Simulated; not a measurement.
Species: CH₃, SMILES `[CH3]` (charge 0, multiplicity 2).

Task: Give a relaxed geometry from r2SCAN-D4/def2-SVP.

Result: The relaxation ends at the planar, trigonal minimum.
Z-matrix (Å, degrees):
```
C
H 1 1.0906
H 1 1.0906 2 120.00
H 1 1.0906 2 120.00 3 179.98
```
